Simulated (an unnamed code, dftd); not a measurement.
System: HS, charge 0, doublet. HS (SMILES [SH], doublet).
B3LYP-D3(BJ)/def2-TZVP minimum from the unnamed code:
```xyz
2

S      0.0000     0.0000    -0.0793
H      0.0000     0.0000     1.2681
```
Charge 0, spin multiplicity 2.

Property: enthalpy of formation at 298 K (by atomisation, with harmonic B3LYP-D3(BJ) thermal terms and the atoms' measured values of the G2/97 table; no spin-orbit terms), in kJ/mol. Open shells are spin-unrestricted; no spin-orbit coupling. Correlated methods leave the cores frozen. Rows without X2C or -DK are non-relativistic. CBS(X,Y): correlation extrapolated as X^-3, Hartree-Fock from the larger set (Q,5: extrapolated as (X+1)exp(-9√X)). A bracket is a step between two methods taken in the basis named. Functionals run without relativity, which enters their misses. '+ core + X2C': CCSD(T) terms for core correlation (cc-pwCVTZ, 1s frozen past Ne) and scalar relativity (cc-pVTZ-DK). Full CI freezes restricted core orbitals, also for open shells; the composite that ends in it estimates full CI at the basis-set limit. For partners of very few electrons the exact lower level stands in for a higher one.

Compared with CCSD(T)/CBS(cc-pV(Q+d)Z,cc-pV(5+d)Z) + [CCSDT(Q) - CCSD(T)]/cc-pV(5+d)Z + [FCI - CCSDT(Q)]/cc-pV(D+d)Z + core + X2C (unnamed code): 140.2 kJ/mol.

Costs are rough ratios of core time, to one figure, on one kind of shared machine, summed over the single points of the molecules; atoms, geometries and frequencies are left out. The first row took roughly 0.4 core seconds; short runs hold start-up time.

```tsv
level	program	cost relative to the first row	difference (kJ/mol)
B3LYP-D3(BJ)/def2-TZVPD	unnamed code + dftd3	1	-3.5
CAM-B3LYP-D3(BJ)/def2-TZVPD	unnamed code + dftd3	1	-1.8
CCSD(T)/aug-cc-pV(T+d)Z	unnamed code	5	8.9
CCSDTQ/cc-pV(D+d)Z	unnamed code	80	33.8
CCSD(T)/CBS(cc-pV(Q+d)Z,cc-pV(5+d)Z) + [CCSDTQ - CCSD(T)]/cc-pV(D+d)Z + core + X2C	unnamed code	100	-0.1
CCSD(T)/CBS(cc-pV(Q+d)Z,cc-pV(5+d)Z) + [CCSDT(Q) - CCSD(T)]/cc-pV(Q+d)Z + core + X2C	unnamed code	300	0.1
CCSDT(Q)/aug-cc-pV(Q+d)Z	unnamed code	2000	3.2
```

The dearest row costs roughly 2000 times the first. Costs within a factor of two don't rank. The table holds for this case alone.
